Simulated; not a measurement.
Job for the program: R-BLYP/def2-TZVPPD on PH3 (SMILES P). Files ending in .json are basis or fitting sets from the Basis Set Exchange.

Input:
```yaml
crystal:
  periodic: [false, false, false]
  atoms:
    - {symbol: P, position_ang: [-0.49586256, -0.55325308, 0.41387255]}
    - {symbol: H, position_ang: [-1.84810845, -0.66957907, 0.01012929]}
    - {symbol: H, position_ang: [-0.16150490, 0.39960014, -0.57888956]}
    - {symbol: H, position_ang: [-0.05445446, -1.66632094, -0.34205956]}
basis:
  gaussian:
    orbitals: def2-TZVPPD.json
hamiltonian:
  xc: {name: BLYP}
scf: {lower_state_search: off}
```

Program output:

```
Functional definition: BLYP
[...]
these checks for a lower state are left out or cut short: stability, starts, cluster_reference, orbital_swaps, neighbouring_geometries, increment
integrals: 0.02 GiB planned
493 factors; their error is unknown
mean field: 0.19 GiB planned
mean field evaluation 1: about -9336.3886 eV, gradient 1.7e1 eV
mean field evaluation 2: about -9336.6453 eV, gradient 1.7e1 eV
mean field evaluation 4: about -9337.4408 eV, gradient 7.2e-1 eV
mean field evaluation 8: about -9337.4221 eV, gradient 5.2e-3 eV
mean field -9337.42205825 eV, -343.1439315087 hartree, gradient 3.6e-6 eV, S^2 0.000000; 0 other end points of the search recorded, 0 dependent functions left out
reference -9337.42231818 eV, -343.1439410611 hartree; 9, 9 occupied and 90, 90 virtual orbitals, 493 factors
Total energy: -9337.42231818 eV, -343.1439410611 hartree
Checks for a lower state left out: stability, starts, cluster_reference, orbital_swaps, neighbouring_geometries, increment
```

The calculation finished and met its thresholds.

Cost: around 0.3 core-seconds (rough).
